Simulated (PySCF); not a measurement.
**One shape, several levels: triplet CN−**

We compute a comparison of 5 runs (U-r2SCAN/aug-cc-pVTZ, UM06-2X/aug-cc-pVTZ, UPBE/aug-cc-pVTZ, UTPSS/aug-cc-pVTZ, USCS-MP2/aug-cc-pVTZ) of triplet CN−. The job is set up through a Python script.

The calculation is run with PySCF 2.14.0.

5 further runs of the same task are left out: 5 set aside as unsound or not needed.

### 1 The structure to begin with

The species is CN− (2 atoms), meant as a triplet with charge -1. As SMILES of the parent species, `[C-]#N`. The shape is that of a PBE0-D4/def2-TZVPD optimisation. That shape belongs to the parent species and isn't relaxed for this state.

Bond lengths: C1–N2 1.170 Å.

### 2 A single-point energy at U-r2SCAN/aug-cc-pVTZ (run 1)

Contents of calc.py:

```python
from pyscf import gto, dft

molecule = gto.M(
    atom=[
    ('C', (0.499700, -0.161700, 0.257300)),
    ('N', (-0.499700, 0.161700, -0.257300)),
],
    verbose=4,
    max_memory=1860,
    spin=2,
    charge=-1,
    basis='aug-cc-pvtz',
)

myscf = dft.UKS(molecule)
myscf.xc = 'r2scan'
myscf.grids.level = 5
myscf.conv_tol = 1e-10
myscf.kernel()
if not myscf.converged:
    myscf = myscf.newton().run(myscf.mo_coeff, myscf.mo_occ)

etot = myscf.e_tot
print('Final energy', etot)
```

Command:

```console
$ OMP_NUM_THREADS=1 python calc.py
```

What it wrote:

```text
PySCF version 2.14.0

[INPUT] num. atoms = 2
[INPUT] num. electrons = 14
[INPUT] charge = -1
[INPUT] spin (= nelec alpha-beta = 2S) = 2
[INPUT] symmetry False subgroup None
[INPUT] Mole.unit = angstrom
[INPUT] Symbol           X                Y                Z      unit          X                Y                Z       unit  Magmom
[INPUT]  1 C      0.499700000000  -0.161700000000   0.257300000000 AA    0.944296144445  -0.305568714342   0.486226531851 Bohr   0.0
[INPUT]  2 N     -0.499700000000   0.161700000000  -0.257300000000 AA   -0.944296144445   0.305568714342  -0.486226531851 Bohr   0.0

nuclear repulsion = 19.0009562908665
number of shells = 26
number of NR pGTOs = 116
number of NR cGTOs = 92
basis = aug-cc-pvtz
ecp = {}

[... 39 lines left out ...]
[... the frontier-level lines of each cycle are left out ...]
[... 23 lines left out ...]
[... 23 lines left out ...]
[... 23 lines left out ...]
[... 23 lines left out ...]
[... 23 lines left out ...]
[... 1 line left out ...]
cycle= 21 E= -92.646565677547  delta_E= -3.52e-10  |g|= 3.56e-06  |ddm|= 0.000498


cycle= 22 E= -92.6465656777228  delta_E= -1.76e-10  |g|= 3.56e-06  |ddm|= 0.000249


cycle= 23 E= -92.6465656777862  delta_E= -6.34e-11  |g|= 3.56e-06  |ddm|= 9e-05


Extra cycle  E= -92.6465656779806  delta_E= -1.94e-10  |g|= 3.56e-06  |ddm|= 0.000275
converged SCF energy = -92.6465656779806  <S^2> = 2.0096059  2S+1 = 3.0063971
Final energy -92.64656567798059
```

Wall time 41 s (1 thread of Arm Neoverse V2, shared host); peak memory 0.48 GiB.

### 3 A single-point energy at UM06-2X/aug-cc-pVTZ (run 2)

Contents of job.py:

```python
from pyscf import gto, dft

mol = gto.M(
    atom='''
C    0.499700  -0.161700   0.257300
N   -0.499700   0.161700  -0.257300
''',
    verbose=3,
    max_memory=1860,
    spin=2,
    charge=-1,
    basis='aug-cc-pvtz',
)

mf = dft.UKS(mol, xc='m06-2x')
mf.grids.level = 5
mf.conv_tol = 1e-10
mf.kernel()
if not mf.converged:
    mf = mf.newton().run(mf.mo_coeff, mf.mo_occ)

energy = mf.e_tot
print('E(%s) = %.9f' % ('M06-2X', energy))
```

Command:

```console
$ OMP_NUM_THREADS=1 python job.py
```

What it wrote:

```text
WARN: HOMO 0.00695459089927813 >= LUMO -0.310238482397221

WARN: HOMO 0.141550550606821 >= LUMO 0.0947665112073857

WARN: HOMO 0.11433669143203 >= LUMO 0.0557726475819234

WARN: HOMO 0.0965333472775391 >= LUMO 0.0271119536454663

WARN: HOMO 0.0945584030200557 >= LUMO 0.0304626403365216

WARN: HOMO 0.0929985184958113 >= LUMO 0.0252595430542435

WARN: HOMO 0.0921133461277357 >= LUMO 0.0260287238928001

WARN: HOMO 0.0925228589315505 >= LUMO 0.0244156989208655

WARN: HOMO 0.0923505563132565 >= LUMO 0.0252944511423436

WARN: HOMO 0.0924383193708884 >= LUMO 0.024668573816264

WARN: HOMO 0.0924094066887271 >= LUMO 0.0248932089815987

WARN: HOMO 0.092433075577194 >= LUMO 0.0249814172002676

WARN: HOMO 0.0924238102988326 >= LUMO 0.0250572377561866

WARN: HOMO 0.0924262349000156 >= LUMO 0.0250612336713996

WARN: HOMO 0.09242567588303 >= LUMO 0.0250502229290976

WARN: HOMO 0.0924256921547908 >= LUMO 0.0250482476880993

WARN: HOMO 0.092425425773218 >= LUMO 0.0250441484393154

WARN: HOMO 0.0924253820772911 >= LUMO 0.0250428498525004

WARN: HOMO 0.0924253788434672 >= LUMO 0.0250424224924597

WARN: HOMO 0.0924253844163729 >= LUMO 0.0250424226078962

WARN: HOMO 0.0924253826725732 >= LUMO 0.0250424188068816

WARN: HOMO 0.0924253851051198 >= LUMO 0.0250424294833262

converged SCF energy = -92.651331471347  <S^2> = 2.0083203  2S+1 = 3.0055418
E(M06-2X) = -92.651331471
```

Wall time 39 s (1 thread of Arm Neoverse V2, shared host); peak memory 0.48 GiB.

Runs 3 to 4 aren't shown in full; the table further down has their settings and results.

### 4 The energy at USCS-MP2/aug-cc-pVTZ (run 5)

Contents of start.xyz:

```xyz
2

C      0.499700    -0.161700     0.257300
N     -0.499700     0.161700    -0.257300
```

Contents of run.py:

```python
from pyscf import gto, scf, mp

system = gto.Mole()
system.atom = 'start.xyz'
system.max_memory = 1860
system.spin = 2
system.charge = -1
system.basis = 'aug-cc-pvtz'
system.verbose = 3
system.build()

hf = scf.UHF(system)
hf.conv_tol = 1e-10
hf.kernel()
if not hf.converged:
    hf = hf.newton().run(hf.mo_coeff, hf.mo_occ)

pt = mp.MP2(hf, frozen=2).run()
etot = hf.e_tot + 1.2 * pt.e_corr_os + pt.e_corr_ss / 3
print('Final energy', etot)
```

Command:

```console
$ OMP_NUM_THREADS=1 python run.py
```

What it wrote:

```text
WARN: HOMO 0.0660756736146393 >= LUMO -0.277804695119091

WARN: HOMO 0.0748152508159219 >= LUMO 0.00718614944771545

WARN: HOMO 0.0671323637145829 >= LUMO 0.0391458973477139

WARN: HOMO 0.0674012981708589 >= LUMO 0.0640948574201428

WARN: HOMO 0.0674083164163655 >= LUMO 0.0664895282478373

WARN: HOMO 0.0677965413091304 >= LUMO 0.0672753024701809

WARN: HOMO 0.0671064964074191 >= LUMO 0.0668092577950166

converged SCF energy = -92.1365434929533  <S^2> = 2.1066239  2S+1 = 3.0702599
E(UMP2) = -92.4629235187002  E_corr = -0.32638002574685
E(SCS-UMP2) = -92.4534949496367  E_corr = -0.316951456683375
Final energy -92.4534949496367
```

Wall time 3.9 s (1 thread of Arm Neoverse V2, shared host); peak memory 0.2 GiB.

### 5 Overview of the runs

```
run                 level  integration grid  frozen core orbitals  energy (Eh)  HOMO energy (eV)   ⟨S²⟩  wall time
  1  U-r2SCAN/aug-cc-pVTZ                 5                     –   -92.646566              3.18  2.010       41 s
  2   UM06-2X/aug-cc-pVTZ                 5                     –   -92.651331              2.52  2.008       39 s
  3      UPBE/aug-cc-pVTZ                 5                     –   -92.594663              3.13  2.005       12 s
  4     UTPSS/aug-cc-pVTZ                 5                     –   -92.717664              3.18  2.007       40 s
  5  USCS-MP2/aug-cc-pVTZ                 –                     2   -92.453495              1.60  2.107      3.9 s
```

### 6 Summary of results

```
                                                         quantity         value
                                              run 5: total energy  -92.45349 Eh
run 5: HOMO energy (Hartree–Fock orbitals) (highest over α and β)       1.60 eV
 run 5: LUMO energy (Hartree–Fock orbitals) (lowest over α and β)       2.15 eV
               run 5: correlation energy (2 core orbitals frozen)    -317.0 mEh
                         run 5: ⟨S²⟩ of the reference determinant         2.107
```

What this shows: Totals of different functionals can't be ranked against each other. In runs 1, 2, 3, 4, 5 the HOMO lies above zero, so the outermost electron may be held by the basis alone. Spin contamination of the reference: run 5 ⟨S²⟩ = 2.11. All runs together took 2.3 min, the longest 41 s.
